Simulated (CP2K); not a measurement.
# CHF2N (SMILES N=C(F)F): HF-D4/def2-SVPD (ngrids 4)

What is the energy difference between two shapes of CHF2N at HF-D4/def2-SVPD (ngrids 4)? 

Program for the calculation: CP2K 2026.2.

2 further runs of the same task are left out: 1 that didn't finish, 1 set aside as unsound or not needed.

## (1) Starting point

CHF2N: 5 atoms, total charge 0, spin state singlet. SMILES: `N=C(F)F`. The coordinates come from a GFN2-xTB relaxation.

Bond lengths: N1–C2 1.225 Å, C2–F3 1.306 Å, C2–F4 1.338 Å, N1–H5 1.010 Å. Angles: N1–C2–F3 123.5°, N1–C2–F4 128.7°, F3–C2–F4 107.8°, C2–N1–H5 117.9°.

## (2) Energy and one-electron properties at HF-D4/def2-SVPD (ngrids 4)

qs.inp reads:

```
&GLOBAL
    PROJECT_NAME qs
    RUN_TYPE ENERGY_FORCE
    PRINT_LEVEL MEDIUM
&END GLOBAL

&FORCE_EVAL
    METHOD QUICKSTEP
    &DFT
        BASIS_SET_FILE_NAME ./def2_svpd.basis
        POTENTIAL_FILE_NAME POTENTIAL
        CHARGE 0
        MULTIPLICITY 1
        &QS
            METHOD GAPW
            EPS_DEFAULT 1.0E-10
        &END QS
        &MGRID
            CUTOFF 220
            REL_CUTOFF 50
            NGRIDS 4
        &END MGRID
        &POISSON
            PERIODIC NONE
            POISSON_SOLVER WAVELET
        &END POISSON
        &SCF
            SCF_GUESS ATOMIC
            EPS_SCF 1.0E-07
            MAX_SCF 150
            ADDED_MOS 5
            &DIAGONALIZATION
                ALGORITHM STANDARD
            &END DIAGONALIZATION
            &MIXING
                METHOD DIRECT_P_MIXING
                ALPHA 0.4
            &END MIXING
        &END SCF
        &XC
            &XC_FUNCTIONAL NONE
            &END XC_FUNCTIONAL
            &HF
                FRACTION 1
                &SCREENING
                    EPS_SCHWARZ 1.0E-09
                    SCREEN_ON_INITIAL_P F
                &END SCREENING
                &INTERACTION_POTENTIAL
                    POTENTIAL_TYPE COULOMB
                &END INTERACTION_POTENTIAL
                &MEMORY
                    MAX_MEMORY 1050
                &END MEMORY
            &END HF
            &VDW_POTENTIAL
                POTENTIAL_TYPE PAIR_POTENTIAL
                &PAIR_POTENTIAL
                    TYPE DFTD4
                    REFERENCE_FUNCTIONAL HF
                &END PAIR_POTENTIAL
            &END VDW_POTENTIAL
        &END XC
        &LOCALIZE
            METHOD JACOBI
            OPERATOR BERRY
            EPS_LOCALIZATION 1.0E-5
            ! extra output
            &PRINT
                &WANNIER_CENTERS
                    IONS+CENTERS T
                    FILENAME =centres.xyz
                &END WANNIER_CENTERS
                &WANNIER_SPREADS
                    FILENAME =spreads.txt
                &END WANNIER_SPREADS
            &END PRINT
        &END LOCALIZE
        &PRINT
            &MOMENTS
                PERIODIC F
                REFERENCE COM
                MAX_MOMENT 2
            &END MOMENTS
            &MO ON
                ENERGIES T
                OCCUPATION_NUMBERS T
                NDIGITS 6
                &EACH
                    QS_SCF 0
                &END EACH
                ADD_LAST NUMERIC
            &END MO
            &HIRSHFELD OFF
            &END HIRSHFELD
            &MO_MOLDEN ON
                NDIGITS 8
            &END MO_MOLDEN
            &EEQ_CHARGES ON
            &END EEQ_CHARGES
            &KINETIC_ENERGY ON
            &END KINETIC_ENERGY
        &END PRINT
    &END DFT
    ! structure
    &SUBSYS
        ! box in angstrom
        &CELL
            ABC [angstrom] 11.1 11.1 11.1
            PERIODIC NONE
        &END CELL
        &COORD
            N      5.540425     6.388970     5.425830
            C      5.538565     5.165580     5.497120
            F      6.150635     4.498040     6.437960
            F      4.949365     4.281630     4.684150
            H      5.037345     6.818370     4.662040
        &END COORD
        &KIND N
            BASIS_SET def2-SVPD
            POTENTIAL ALL
        &END KIND
        &KIND C
            BASIS_SET def2-SVPD
            POTENTIAL ALL
        &END KIND
        &KIND F
            BASIS_SET def2-SVPD
            POTENTIAL ALL
        &END KIND
        &KIND H
            BASIS_SET def2-SVPD
            POTENTIAL ALL
        &END KIND
    &END SUBSYS
    ! extra output
    &PRINT
        &FORCES ON
        &END FORCES
    &END PRINT
&END FORCE_EVAL
```

Command:

```bash
$ OMP_NUM_THREADS=1 cp2k.psmp qs.inp > qs.out
```

Log:

```text
CP2K| version string:                                       CP2K version 2026.2
[...]
 GLOBAL| Method name                                                        CP2K
[...]
 GLOBAL| Run type                                                   ENERGY_FORCE
[...]
 DFT| Spin restricted Kohn-Sham (RKS) calculation                            RKS
 DFT| Multiplicity                                                             1
[...]
 DFT| Charge                                                                   0
[...]
 QS| Method:                                                                GAPW
[...]
 QS| Density cutoff [a.u.]:                                                110.0
[...]
 QS| Relative density cutoff [a.u.]:                                        25.0
[...]
                             - Atoms:                                          5
[...]
                             - Spherical basis functions:                     94
[...]
 Number of electrons:                                                         32
[...]
     1 P_Mix/Diag. 0.40E+00    3.4     0.45120323      -292.5060939850 -2.93E+02
[...]
    22 DIIS/Diag.  0.36E-07    0.4     0.00000002      -291.5525059047 -2.84E-13
  *** SCF run converged in    22 steps ***
[...]
  Overlap energy of the core charge distribution:               0.00000608284826
  Self energy of the core charge distribution:               -287.44957669070158
  Core Hamiltonian energy:                                    -23.67986065424205
  Hartree energy:                                              68.61298160965494
  Exchange-correlation energy:                                  0.00000000000000
  Hartree-Fock Exchange energy:                               -32.21950189293877
  Dispersion energy:                                           -0.00892950668205
[...]
                     Mulliken Population Analysis
 #  Atom  Element  Kind  Atomic population                           Net charge
       1     N        1          7.307026                             -0.307026
       2     C        2          4.549834                              1.450166
       3     F        3          9.594091                             -0.594091
       4     F        3          9.590679                             -0.590679
       5     H        4          0.958370                              0.041630
 # Total charge                             32.000000                 -0.000000
[...]
  Dipole moment [Debye]
    X= -0.8358446E+00 Y=  0.3220307E+00 Z= -0.1246166E+01  Total=      1.5346884
  Quadrupole moment [Debye*Angstrom]
[...]
 ENERGY| Total FORCE_EVAL ( QS ) energy [hartree]           -291.552505904702571
 FORCES| Atomic forces [hartree/bohr]
 FORCES|   Atom     x               y               z               |f|
 FORCES|      1 -3.02417808E-03 -9.90728733E-03 -3.63882663E-03   1.09791190E-02
 FORCES|      2 -6.24861426E-03 -1.77819949E-02 -7.35349718E-03   2.02316199E-02
 FORCES|      3 -9.71950409E-03  9.82543505E-03 -1.65202994E-02   2.15389931E-02
 FORCES|      4  1.46504007E-02  2.61157050E-02  2.32256970E-02   3.78958743E-02
 FORCES|      5  3.04120395E-03 -1.01368219E-02  4.90351833E-03   1.16639861E-02
 FORCES| Sum    -1.30069175E-03 -1.88496403E-03  6.16592148E-04
 FORCES| Total atomic force                                       2.37172391E-03
[...]
```

It also wrote centres.xyz:

```text
21
 Particles+Wannier centers. Iteration:1_0
  N         5.5404250000        6.3889700000        5.4258300000
  C         5.5385650000        5.1655800000        5.4971200000
  F         6.1506350000        4.4980400000        6.4379600000
  F         4.9493650000        4.2816300000        4.6841500000
  H         5.0373450000        6.8183700000        4.6620400000
  X        -4.9494538344        4.4981287198       -4.6621732251
  X         4.9494415632        4.2817471354        4.6842529089
  X         5.5401870723       -4.7114286238        5.4255061510
  X         5.5385840118        5.1650008146        5.4971808348
  X        -4.7161216777        4.4942114204       -4.7751609562
  X         4.7342169071        4.2416436970        4.8271854326
  X         5.2382076620       -4.4850975836        4.9669872447
  X         5.1541677817        4.5843745659        4.9534990822
  X        -5.1688788903        4.7253409582       -4.9825665147
  X         5.2780113797       -5.2086412331       -5.4988039975
  X        -4.9704990478        4.6584220092       -4.4485532314
  X         4.9110814629        4.4184963325        4.4504148049
  X         5.1260065941        4.0785057211        4.6819623371
  X        -5.0806118416        4.2604375307       -4.6570157625
  X        -5.3922049624       -4.5356518252       -5.4358384839
  X        -5.3269996205       -5.2289184677        5.2670980663
```

It also wrote spreads.txt:

```text
16
1_0
     1      0.04557985      0.04554880
     2      0.04552214      0.04549116
     3      0.07457734      0.07449422
     4      0.09969239      0.09954379
     5      1.41793695      1.38713584
     6      1.40871013      1.37888016
     7      1.94864105      1.89268404
     8      1.40622961      1.37689217
     9      1.36154117      1.33397045
    10      2.29946822      2.22035756
    11      1.30789011      1.28183932
    12      1.28973623      1.26442598
    13      1.32288185      1.29644784
    14      1.29654220      1.27102555
    15      2.40441530      2.31943579
    16      2.30130663      2.22152832
 Total    20.0306711583   19.5097009911
```

Wall time 21 s (1 thread of Arm Neoverse V2, shared host); peak memory 0.51 GiB.

Atomic charges (e):

```
atom  Mulliken
  N1    -0.307
  C2    +1.450
  F3    -0.594
  F4    -0.591
  H5    +0.042
```

## (3) The distorted shape, same level

calc.inp reads:

```
&FORCE_EVAL
    METHOD QS
    &DFT
        BASIS_SET_FILE_NAME ./def2_svpd.basis
        POTENTIAL_FILE_NAME POTENTIAL
        &QS
            METHOD GAPW
            EPS_DEFAULT 1.0E-10
        &END QS
        &MGRID
            CUTOFF 220
            REL_CUTOFF 50
            NGRIDS 4
        &END MGRID
        &POISSON
            PERIODIC NONE
            POISSON_SOLVER WAVELET
        &END POISSON
        &SCF
            SCF_GUESS ATOMIC
            EPS_SCF 1.0E-07
            MAX_SCF 150
            ADDED_MOS 5
            &DIAGONALIZATION
                ALGORITHM STANDARD
            &END DIAGONALIZATION
            &MIXING
                METHOD DIRECT_P_MIXING
                ALPHA 0.4
            &END MIXING
        &END SCF
        &XC
            &XC_FUNCTIONAL NONE
            &END XC_FUNCTIONAL
            &HF
                FRACTION 1
                &SCREENING
                    EPS_SCHWARZ 1.0E-09
                &END SCREENING
                &MEMORY
                    MAX_MEMORY 1050
                &END MEMORY
            &END HF
            &VDW_POTENTIAL
                POTENTIAL_TYPE PAIR_POTENTIAL
                &PAIR_POTENTIAL
                    TYPE DFTD4
                    REFERENCE_FUNCTIONAL HF
                &END PAIR_POTENTIAL
            &END VDW_POTENTIAL
        &END XC
        &LOCALIZE
            METHOD JACOBI
            OPERATOR BERRY
            EPS_LOCALIZATION 1.0E-5
            &PRINT
                &WANNIER_CENTERS
                    IONS+CENTERS T
                    FILENAME =centres.xyz
                &END WANNIER_CENTERS
                &WANNIER_SPREADS
                    FILENAME =spreads.txt
                &END WANNIER_SPREADS
            &END PRINT
        &END LOCALIZE
        &PRINT
            &MOMENTS
                PERIODIC F
                REFERENCE COM
                MAX_MOMENT 2
            &END MOMENTS
            &MO ON
                ENERGIES T
                OCCUPATION_NUMBERS T
                NDIGITS 6
                &EACH
                    QS_SCF 0
                &END EACH
                ADD_LAST NUMERIC
            &END MO
            &HIRSHFELD OFF
            &END HIRSHFELD
            &MO_MOLDEN ON
                NDIGITS 8
            &END MO_MOLDEN
            &EEQ_CHARGES ON
            &END EEQ_CHARGES
            &KINETIC_ENERGY ON
            &END KINETIC_ENERGY
        &END PRINT
    &END DFT
    &SUBSYS
        &CELL
            ABC 11 11 11
            PERIODIC NONE
        &END CELL
        &COORD
            N      5.463190     6.245060     5.325242
            C      5.514264     5.195112     5.484262
            F      6.060307     4.408706     6.448192
            F      4.939693     4.279586     4.645914
            H      5.007776     6.720414     4.551808
        &END COORD
        &KIND N
            BASIS_SET def2-SVPD
            POTENTIAL ALL
        &END KIND
        &KIND C
            BASIS_SET def2-SVPD
            POTENTIAL ALL
        &END KIND
        &KIND F
            BASIS_SET def2-SVPD
            POTENTIAL ALL
        &END KIND
        &KIND H
            BASIS_SET def2-SVPD
            POTENTIAL ALL
        &END KIND
    &END SUBSYS
    &PRINT
        &FORCES ON
        &END FORCES
    &END PRINT
&END FORCE_EVAL

&GLOBAL
    PROJECT_NAME calc
    RUN_TYPE ENERGY_FORCE
    PRINT_LEVEL MEDIUM
&END GLOBAL
```

Command:

```bash
$ OMP_NUM_THREADS=1 cp2k.psmp -i calc.inp > calc.out 2>&1
```

Log:

```text
CP2K| version string:                                       CP2K version 2026.2
[...]
 GLOBAL| Method name                                                        CP2K
[...]
 GLOBAL| Run type                                                   ENERGY_FORCE
[...]
 DFT| Spin restricted Kohn-Sham (RKS) calculation                            RKS
 DFT| Multiplicity                                                             1
[...]
 DFT| Charge                                                                   0
[...]
 QS| Method:                                                                GAPW
[...]
 QS| Density cutoff [a.u.]:                                                110.0
[...]
 QS| Relative density cutoff [a.u.]:                                        25.0
[...]
                             - Atoms:                                          5
[...]
                             - Spherical basis functions:                     94
[...]
 Number of electrons:                                                         32
[...]
     1 P_Mix/Diag. 0.40E+00    3.4     0.57308505      -292.7782585791 -2.93E+02
[...]
    19 DIIS/Diag.  0.47E-07    0.4     0.00000003      -291.4881464876 -1.14E-13
  *** SCF run converged in    19 steps ***
[...]
  Overlap energy of the core charge distribution:               0.00019360971987
  Self energy of the core charge distribution:               -287.44957669070158
  Core Hamiltonian energy:                                    -23.16024148834775
  Hartree energy:                                              68.18942626039865
  Exchange-correlation energy:                                  0.00000000000000
  Hartree-Fock Exchange energy:                               -32.36113772615737
  Dispersion energy:                                           -0.00908073024014
[...]
                     Mulliken Population Analysis
 #  Atom  Element  Kind  Atomic population                           Net charge
       1     N        1          7.035022                             -0.035022
       2     C        2          4.809239                              1.190761
       3     F        3          9.627825                             -0.627825
       4     F        3          9.620213                             -0.620213
       5     H        4          0.907701                              0.092299
 # Total charge                             32.000000                  0.000000
[...]
  Dipole moment [Debye]
    X= -0.6851262E+00 Y=  0.1742669E+01 Z= -0.1291882E+01  Total=      2.2749183
  Quadrupole moment [Debye*Angstrom]
[...]
 ENERGY| Total FORCE_EVAL ( QS ) energy [hartree]           -291.488146487583208
 FORCES| Atomic forces [hartree/bohr]
 FORCES|   Atom     x               y               z               |f|
 FORCES|      1 -1.30479161E-02  4.46575695E-01 -5.45820284E-02   4.50088100E-01
 FORCES|      2  4.26862905E-03 -4.84201365E-01  4.88296660E-02   4.86675990E-01
 FORCES|      3 -1.20082834E-02  4.32437869E-02 -2.76945525E-02   5.27371995E-02
 FORCES|      4  1.03667215E-02  5.84851910E-03  1.67761639E-02   2.05697294E-02
 FORCES|      5  1.00352487E-02 -1.17984247E-02  1.71827351E-02   2.31334266E-02
 FORCES| Sum    -3.85600292E-04 -3.31788882E-04  5.11984181E-04
 FORCES| Total atomic force                                       7.21733503E-04
[...]
```

It also wrote spreads.txt:

```text
16
1_0
     1      0.04550534      0.04547382
     2      0.04545385      0.04542240
     3      0.07525766      0.07517146
     4      0.09978854      0.09963691
     5      1.28242766      1.25722102
     6      1.30357674      1.27713964
     7      1.92313361      1.86759364
     8      1.45038761      1.41848739
     9      1.93481000      1.87843460
    10      1.44712854      1.41549041
    11      1.33696161      1.30986935
    12      1.39151378      1.36204957
    13      1.40623010      1.37565453
    14      1.31229005      1.28572935
    15      1.94310112      1.88592921
    16      2.47891500      2.38582782
 Total    19.4764812030   18.9851311314
```

Wall time 20 s (1 thread of Arm Neoverse V2, shared host); peak memory 0.51 GiB.

Atomic charges (e):

```
atom  Mulliken
  N1    -0.035
  C2    +1.191
  F3    -0.628
  F4    -0.620
  H5    +0.092
```

## (4) What came out

Level: HF-D4/def2-SVPD (ngrids 4).

```
                                 quantity          value
                first shape: total energy  -291.55251 Eh
               first shape: dipole moment         1.53 D
                 first shape: HOMO energy      -13.27 eV
                 first shape: LUMO energy        2.37 eV
               first shape: HOMO–LUMO gap       15.64 eV
           first shape: dispersion energy  -23.44 kJ/mol
    first shape: largest force on an atom     1.949 eV/Å
            distorted shape: total energy  -291.48815 Eh
           distorted shape: dipole moment         2.27 D
             distorted shape: HOMO energy      -13.94 eV
             distorted shape: LUMO energy        2.39 eV
           distorted shape: HOMO–LUMO gap       16.33 eV
       distorted shape: dispersion energy  -23.84 kJ/mol
distorted shape: largest force on an atom    25.026 eV/Å
   energy change with the atoms displaced       1.751 eV
```

What this shows: With the atoms displaced the energy rises by 1.75 eV (169 kJ/mol). The first shape isn't relaxed at this level, so the change isn't measured from a minimum. The largest force (first shape) is 1.95 eV/Å: the shape isn't a stationary point for this species at this level.
